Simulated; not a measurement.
Bulk modulus B0 (GPa) of 23 elemental metals, computed with PBE (PAW) and with PBE0 (plane waves, PAW). The set holds measured phases with no doubt noted on the run or the magnetic state but for the caveats below. 1 more of the class has both values but isn't in it, for one of these reasons: built or high-temperature cells, doubts on the run or the magnetic state, unlike cells, values of zero, layered or molecular crystals. Solids without a value at one level (not run, failed, or a magnetic order lost), or held back for tests, aren't counted.

All rows, in order of the shift (worked out from unrounded values):

```json
[
 {"solid": "bcc Fe", "PBE": "197", "PBE0": "170", "shift (%)": "-13.8"},
 {"solid": "fcc Sr", "PBE": "11.6", "PBE0": "10.7", "shift (%)": "-8.1"},
 {"solid": "fcc Cu", "PBE": "141", "PBE0": "130", "shift (%)": "-7.4"},
 {"solid": "fcc Ag", "PBE": "91.5", "PBE0": "85.7", "shift (%)": "-6.4"},
 {"solid": "bcc Ta", "PBE": "194", "PBE0": "185", "shift (%)": "-4.8"},
 {"solid": "bcc Li", "PBE": "13.9", "PBE0": "13.3", "shift (%)": "-4.1"},
 {"solid": "bcc K", "PBE": "3.58", "PBE0": "3.46", "shift (%)": "-3.4"},
 {"solid": "bcc Rb", "PBE": "2.78", "PBE0": "2.70", "shift (%)": "-3.0"},
 {"solid": "bcc Ba", "PBE": "8.70", "PBE0": "8.45", "shift (%)": "-2.9"},
 {"solid": "bcc Na", "PBE": "7.77", "PBE0": "7.55", "shift (%)": "-2.8"},
 {"solid": "bcc Cs", "PBE": "1.96", "PBE0": "1.94", "shift (%)": "-0.9"},
 {"solid": "fcc Ca", "PBE": "17.4", "PBE0": "17.9", "shift (%)": "+3.4"},
 {"solid": "fcc Pd", "PBE": "168", "PBE0": "176", "shift (%)": "+4.8"},
 {"solid": "fcc Au", "PBE": "139", "PBE0": "148", "shift (%)": "+6.0"},
 {"solid": "fcc Al", "PBE": "76.9", "PBE0": "83.2", "shift (%)": "+8.2"},
 {"solid": "fcc Pt", "PBE": "248", "PBE0": "270", "shift (%)": "+9.0"},
 {"solid": "bcc W", "PBE": "303", "PBE0": "336", "shift (%)": "+10.8"},
 {"solid": "fcc Pb", "PBE": "39.2", "PBE0": "43.5", "shift (%)": "+11.1"},
 {"solid": "bcc Mo", "PBE": "259", "PBE0": "292", "shift (%)": "+12.9"},
 {"solid": "fcc Ir", "PBE": "347", "PBE0": "397", "shift (%)": "+14.4"},
 {"solid": "fcc Rh", "PBE": "257", "PBE0": "294", "shift (%)": "+14.6"},
 {"solid": "bcc V", "PBE": "182", "PBE0": "211", "shift (%)": "+15.8"},
 {"solid": "bcc Nb", "PBE": "169", "PBE0": "197", "shift (%)": "+16.3"}
]
```

The shift from PBE to PBE0 has a median of +3.4 %, and eight in ten lie between -7.2 % and +14.6 %; PBE0 is the larger in 12 of 23. Each level is at its own cell, so the shift holds the change of volume too. The PBE0 runs use coarser k-meshes than the PBE runs (for bcc Ta and bcc Nb 14×14×14 against 24×24×24). The fall for bcc Ta stands against rises of about 16 % for bcc V and bcc Nb of the same group; it may be a numerical artefact and shouldn't be taken as a property of Ta without a check on a denser mesh.

The program's runs of these crystals have no spin polarisation, but for bcc Fe. A magnetic state wasn't tried for fcc Pd, bcc V, fcc Pt, fcc Rh with meta-GGA or hybrid levels, which favour moments.

Density-functional runs with spin start from parallel moments for bcc Fe.

Spin–orbit coupling is left out, also for the solids with elements from indium on (bcc Ta, fcc Pt, bcc Ba, bcc W, fcc Ir, bcc Cs, fcc Pb, fcc Au); its size isn't shown.

Each level is taken at its own relaxed cell. The program's density-functional and Hartree–Fock values are scalar-relativistic unless marked +SOC, with PAW data made under PBE.
